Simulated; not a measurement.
Input:

Input:
```yaml
crystal:
  periodic: [false, false, false]
  atoms:
    - {symbol: C, position_ang: [-0.00558322, 1.06374512, -0.38603103]}
    - {symbol: C, position_ang: [0.00619137, -1.03716485, -0.05773859]}
    - {symbol: C, position_ang: [-1.06341923, 0.06866804, 0.11781767]}
    - {symbol: C, position_ang: [1.06212711, 0.08115274, 0.12147835]}
    - {symbol: H, position_ang: [-0.01226405, 2.06753296, 0.06973792]}
    - {symbol: H, position_ang: [0.01023035, -1.42530440, -1.07919593]}
    - {symbol: H, position_ang: [0.00987292, -1.87345395, 0.65675121]}
    - {symbol: H, position_ang: [-1.32708106, 0.11676990, 1.20906634]}
    - {symbol: H, position_ang: [-2.01630986, -0.04998724, -0.42504701]}
    - {symbol: H, position_ang: [1.32144553, 0.13232640, 1.21362771]}
    - {symbol: H, position_ang: [2.01820998, -0.02628991, -0.41809864]}
basis:
  gaussian:
    orbitals: STO-3G
total_charge: -1
magnetization: {spin_polarized: false}
correlation: {method: ccsd_t, electrons: outside_noble_gas}
```

Predict the final energy.

-153.66785 Eh (CCSD(T)/STO-3G). The basis has 27 functions.

It need not be the lowest isomer of its formula. Whether it binds its extra electron was not tested at this geometry.
